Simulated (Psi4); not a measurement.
**HNO (nitroxyl) at MN15/STO-3G (sweep point 1)**

Aim: a geometry optimisation of HNO (nitroxyl). 

Program for the calculation: Psi4 1.11.

8 further runs of the same task are left out: 8 set aside as unsound or not needed.

### Step 1. The system as given

The species is HNO (3 atoms), meant as a singlet with charge 0. As SMILES, `N=O`. The shape is that of a GFN2-xTB optimisation. The run starts from this shape.

Bond lengths: N1–O2 1.201 Å, N1–H3 1.062 Å. Angles: O2–N1–H3 112.4°.

### Step 2. A structure relaxation at MN15/STO-3G (sweep point 1)

job.inp

```
memory 1600 mb

molecule {
  0 1
  N     -0.52145103     0.56166440    -0.21690276
  O      1.45240570     0.78996221     0.88089583
  H     -0.93095468    -1.35160771    -0.66401197
  units bohr
  symmetry c1
}

set reference rks
set puream true
set scf_type pk
set dft_radial_points 99
set dft_spherical_points 590
set g_convergence gau_tight
set geom_maxiter 50

optimize("mn15/STO-3G")
print_variables()
```

The run is started by

```sh
psi4 job.inp job.out -n 1
```

job.out:

```text
[...]
  Running in c1 symmetry.
[...]
  Nuclear repulsion =   30.405126744918540
[...]
  Multiplicity = 1
[...]
  Nalpha       = 8
  Nbeta        = 8
[...]
    Number of basis functions: 11
[...]
   @RKS iter   1:  -128.02474279750788   -6.82918e-01   1.47641e-02 ADIIS/DIIS
[...]
   @RKS iter   3:  -128.05651154340359   -2.91038e-11   6.03028e-09 DIIS
[...]
    Orbital Energies [Eh]
    ---------------------
    Doubly Occupied:
       1A    -18.518603     2A    -13.883279     3A     -1.103810
       4A     -0.683460     5A     -0.454996     6A     -0.378172
       7A     -0.362494     8A     -0.181877
[...]
  @RKS Final Energy:  -128.05651154340359
   => Energetics <=
    Nuclear Repulsion Energy =             28.7132083205329920
    One-Electron Energy =                -233.3390686436752617
    Two-Electron Energy =                  85.0316071563312619
    DFT Exchange-Correlation Energy =      -8.4622583765925850
    Empirical Dispersion Energy =           0.0000000000000000
    VV10 Nonlocal Energy =                  0.0000000000000000
    Total Energy =                       -128.0565115434035874
[...]
 Multipole Moments:
 ------------------------------------------------------------------------------------
     Multipole            Electronic (a.u.)      Nuclear  (a.u.)        Total (a.u.)
 ------------------------------------------------------------------------------------
 L = 1.  Multiply by 2.5417464519 to convert [e a0] to [Debye]
 Dipole X            :          0.7818965           -0.8491821           -0.0672856
 Dipole Y            :          0.5198391           -1.0277932           -0.5079541
 Dipole Z            :         -0.0000000           -0.0000000           -0.0000000
 Magnitude           :                                                    0.5123912
[...]
  -Total Gradient:
     Atom            X                  Y                   Z
    ------   -----------------  -----------------  -----------------
       1       -0.000007501497    -0.000001982139     0.000000000000
       2       -0.000001421307     0.000000840207     0.000000000000
       3       -0.000001913525    -0.000004270051    -0.000000000000
[...]
    Final optimized geometry and variables:
    Molecular point group: c1
    Full point group: Cs
    Geometry (in Bohr), charge = 0, multiplicity = 1:
    N           -1.225514767935    -0.005514461466     0.000000000000
    O            1.181379012841     0.135414680083     0.000000000000
    H           -1.721610794868    -2.072509381450    -0.000000000000
  Variable Map:
  ----------------------------------------------------------------------------
  "CURRENT ENERGY"              =>    -128.056511543404
  "CURRENT REFERENCE ENERGY"    =>    -128.056511543404
  "DD SOLVATION ENERGY"         =>       0.000000000000
  "DFT FUNCTIONAL TOTAL ENERGY" =>    -128.056511543404
  "DFT TOTAL ENERGY"            =>    -128.056511543404
[...]
```

Standard output:

```text
Optimizer: Optimization complete!
```

Run time: 11 s. Hardware: 1 thread of AMD EPYC 9R45 (Zen 5), shared host; peak memory 0.38 GiB.

The path in brief:

```
step  energy from the first frame kept (eV)  largest force (eV/Å)
   0                                 0.0000                7.6704
   1                                -0.3620                0.3407
   2                                -0.3613                0.3078
   3                                -0.3645                0.0283
   4                                -0.3645                0.0051
   5                                -0.3645                0.0009
   6                                -0.3645                0.0004
```

After the run. Bond lengths: N1–O2 1.276 Å, N1–H3 1.125 Å. Angles: O2–N1–H3 106.8°.

### Step 3. What came out

Level: MN15/STO-3G (sweep point 1).

```
               quantity          value
total energy at the end  -128.05651 Eh
          dipole moment         1.30 D
            HOMO energy       -4.95 eV
            LUMO energy        1.03 eV
          HOMO–LUMO gap        5.97 eV
```

At the final geometry: Bond lengths: N1–O2 1.276 Å, N1–H3 1.125 Å. Angles: O2–N1–H3 106.8°. The optimisation took 7 steps and changed the energy by -0.365 eV.
